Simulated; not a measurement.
Input file for the program: R-CCSD(T)/def2-TZVPP on LiCl, 2S+1 = 1, a spin state set in the input, which need not be the lowest, a point of a bond scan (R = 2.016 Å).

Input:
```yaml
crystal:
  periodic: [false, false, false]
  atoms:
    - {symbol: Li, position_ang: [0.00000000, 0.00000000, 0.00000000]}
    - {symbol: Cl, position_ang: [0.00000000, 0.00000000, 2.01625500]}
basis:
  gaussian:
    orbitals: def2-TZVPP
magnetization: {spin_polarized: false}
correlation: {method: ccsd_t, electrons: valence}
output: {orbitals: {seedname: ./end}}
```

Q: What total energy does the run end on?

A: -467.3026 hartree (reference determinant -467.0413, T1 diagnostic 0.005).
